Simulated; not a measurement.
Born–Oppenheimer molecular dynamics of C$_{3}$H$_{5}$ClO (10 atoms, charge 0, multiplicity 1). It starts at the highest image of a converged band. Of that band: Neighbouring images differ by up to 4.2 eV, so the band resolves the path poorly. A vibrational analysis at the climbing image gives one clearly imaginary mode, 3572i cm⁻¹: a first-order saddle point. Another band between the same ends, with other settings, climbed to 3.16 eV only, so this may not be the lowest route.

All numbers below come from an electronic-structure code, RKS PBE-D4/STO-3G.

| Property | Result |
| --- | --- |
| ensemble | NVE (velocity Verlet) |
| time step | 0.5 fs |
| steps asked | 180 |
| starting velocities drawn for | 300 K |
| seed | 9753 |

First frame:

```xyz
10
Properties=species:S:1:pos:R:3
C -0.459 -0.158 1.123
C 0.165 -0.358 -0.198
O 1.221 -1.215 -0.416
C 0.167 0.937 -0.987
Cl -1.519 1.377 -1.615
H -1.518 0.145 1.071
H -0.233 -0.892 1.913
H 1.239 -1.829 0.425
H 0.153 1.018 0.537
H 0.866 0.923 -1.850
```

(1) What does the run give?

(2) What happens to the structure?

(3) How do temperature and energy run in time?

Answers

(1) All steps were run.

- steps done: 180
- time covered: 90 fs
- mean temperature over the second half: 2306 K
- spread of the potential energy over the second half: 70.1 meV per atom
- mean potential energy of the second half above the start: -207.9 meV per atom

The conserved energy stayed within 4.1 meV per atom of its start (net change 1.8 meV per atom), so there is no drift, though single steps change it by up to 46 meV in the whole system, a sign of fast motions only just resolved. The kinetic energy rose, since the run started high on the potential surface and went downhill. A run of 0.09 ps of so small a system gives no equilibrium averages. The orbitals stay closed-shell, which can raise the energy where a bond breaks towards radicals; this wasn't checked here. Limits of this set-up: minimal basis.

(2) Between its relaxed ends the band would form C1–H9 and break C4–H9. These pairs go: C1–H9 1.45 → 2.57 Å, C4–H9 1.53 → 0.91 Å. In the last frame they stand as before the step (other bonds may differ from the relaxed reactants and products). These pairs come and go: their bonding changes 15 times, last at 87 of 90 fs, so the outcome isn't settled. It ends as one piece, C3H5ClO. Pairs count as bonded within 1.25 times the sum of covalent radii (0.12 Å more for H–H). The details hang on the random start.

(3) 
| time (fs) | T (K) | potential energy less start (eV) | conserved less start (meV/atom) |
| --- | --- | --- | --- |
| 0.0 | 300 | 0.000 | 0.00 |
| 7.5 | 3270 | -3.072 | -0.07 |
| 15.0 | 1656 | -1.400 | 0.18 |
| 22.5 | 2996 | -2.797 | -0.92 |
| 30.0 | 3349 | -3.183 | -2.97 |
| 37.5 | 1032 | -0.756 | 0.14 |
| 45.0 | 2418 | -2.210 | -2.02 |
| 52.5 | 2667 | -2.452 | -0.43 |
| 60.0 | 1492 | -1.230 | 0.25 |
| 67.5 | 2861 | -2.639 | 0.94 |
| 75.0 | 2250 | -2.018 | -0.17 |
| 82.5 | 1445 | -1.181 | 0.27 |
| 90.0 | 2114 | -1.858 | 1.80 |

Time of the run: 8.3 min on 1 thread of Intel(R) Xeon(R) Platinum 8259CL CPU @ 2.50GHz (Skylake/Cascade Lake), with other jobs on the host, peak memory 0.1 GiB.
